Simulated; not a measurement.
Rock-salt YN was calculated with r²SCAN+rVV10 (plane waves, PAW).

Run with plane-wave cutoff 500 eV, 14×14×14 k mesh, Fermi–Dirac smearing 0.05 eV, scalar-relativistic PAW data made under PBE.

Cell (relaxed at this level):

```
YN
1.0
    0.00000     2.44219     2.44219
    2.44219     0.00000     2.44219
    2.44219     2.44219     0.00000
Y N
1 1
Direct
  0.00000   0.00000   0.00000
  0.50000   0.50000   0.50000
```

Problem. What does this level give for the band gap?

Solution. 
band gap: 0.54 eV (on the SCF k mesh)

Spin–orbit coupling is not included.

The computed numbers hold no vibrational or temperature effects.
